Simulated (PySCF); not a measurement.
An unknown is described by computed data only.

Formula: C5H6O.

| Item | Value |
| --- | --- |
| NMR, other nuclei | isotropic shieldings of nuclei other than C and H, by class: -224 (1 O) ppm [GIAO B97-2/pcSseg-2] |
| Dipole | 2.52 D [B97-2/pcSseg-2] |
| Rotational structure | rotational constants A, B, C: 10.445, 2.298, 1.883 GHz [PBE0-D3(BJ)/def2-TZVP] |
| 1H NMR | chemical shifts (computed TMS as zero) by class: 7.10 (2 H), 6.81 (2 H), 6.04 (2 H) ppm [GIAO B97-2/pcSseg-2] |
| Couplings | largest of the computed one-bond spin–spin couplings (means over like bonds): 13C–1H +169.7 (×2), 13C–1H +167.0 (×2), 13C–1H +163.1 (×2), 13C–13C +70.7 (×2), 13C–13C +54.7 (×2), 17O–13C +34.0 Hz [B3LYP/pcJ-2, spin–dipole term left out] |
| 13C NMR | chemical shifts (computed TMS as zero) by class: 190.9 (1 C), 142.7 (2 C), 140.5 (2 C) ppm [GIAO B97-2/pcSseg-2] |

Gas-phase values; electronic properties from PySCF, density fitting. Levels stand in brackets. The structure is a single PBE0-D3(BJ)/def2-TZVP conformer in the gas phase; no vibrational or solvent corrections. NMR classes are plain means over equivalent atoms (diastereotopic ones count apart unless rotation or inversion swaps them), as if these changed places fast.

Problem. What is the compound? Reason from the data.

Solution. Numbering: `[CH2:1]=[CH:2][C:3](=[O:4])[CH:5]=[CH2:6]`. Its formula, C5H6O, gives 3 degrees of unsaturation: 0 rings and 3 π bonds in the structure found. 5 carbons fall into 3 classes; from least to most shielded: ketone carbonyl carbon [C3] (190.9 ppm), alkene CH carbon [C2/C5] (142.7 ppm, 2 C), terminal =CH2 carbon [C1/C6] (140.5 ppm, 2 C). Hydrogen classes from least to most shielded: 2 H on 2 terminal =CH2 carbons, C1/C6 (7.10 ppm), 2 H on 2 alkene CH carbons, C2/C5 (6.81 ppm), 2 H on 2 terminal =CH2 carbons, C1/C6 (6.04 ppm). The other shieldings belong to: -224 ppm, ketone oxygen [O4]. The couplings run between: +169.7 Hz, terminal =CH2 carbon [C1] and its hydrogen (with 1 like pair); +167.0 Hz, terminal =CH2 carbon [C1] and its hydrogen (with 1 like pair); +163.1 Hz, alkene CH carbon [C2] and its hydrogen (with 1 like pair); +70.7 Hz, terminal =CH2 carbon [C1] and alkene CH carbon [C2] (with 1 like pair); +54.7 Hz, alkene CH carbon [C2] and ketone carbonyl carbon [C3] (with 1 like pair); +34.0 Hz, ketone oxygen [O4] and ketone carbonyl carbon [C3]. The optimised geometry has point group C2v and is an asymmetric top. Structure: `C=CC(=O)C=C`. Computed isomers that give other values at the same levels: `Cc1ccoc1` (13C chemical shifts (computed TMS as zero) by class: 149.4 (1 C), 145.5 (1 C), 128.4 (1 C), 118.2 (1 C), 12.6 (1 C) ppm); `Cc1ccco1` (13C chemical shifts (computed TMS as zero) by class: 159.7 (1 C), 147.3 (1 C), 116.5 (1 C), 112.3 (1 C), 16.1 (1 C) ppm); `C=C=CC(C)=O` (rotational constant A: 8.554 GHz; this holds for the one conformer computed). The assignments are read from this structure; whether some other isomer fits the data as well wasn't checked.

The values belong to the conformer `[CH2:1]=[CH:2][C:3](=[O:4])[CH:5]=[CH2:6]`: C1–C2–C3–O4 0°, C2–C3–C5–C6 180°.

Wall-clock times with 12 atoms in the input: B97-2/pcSseg-2 NMR shielding (3 runs), 25 to 70 s each on 1 to 2 threads; B3LYP/pcJ-2 indirect spin-spin coupling, 2.4 min on 2 threads; PBE0-D3(BJ)/def2-TZVP geometry optimisation (2 runs), 6.1 to 8.7 min each on 2 threads. They ran on various AMD EPYC, Arm Neoverse and Intel Xeon processors. This isn't a like-for-like benchmark. The hosts were shared, so the times are rough.
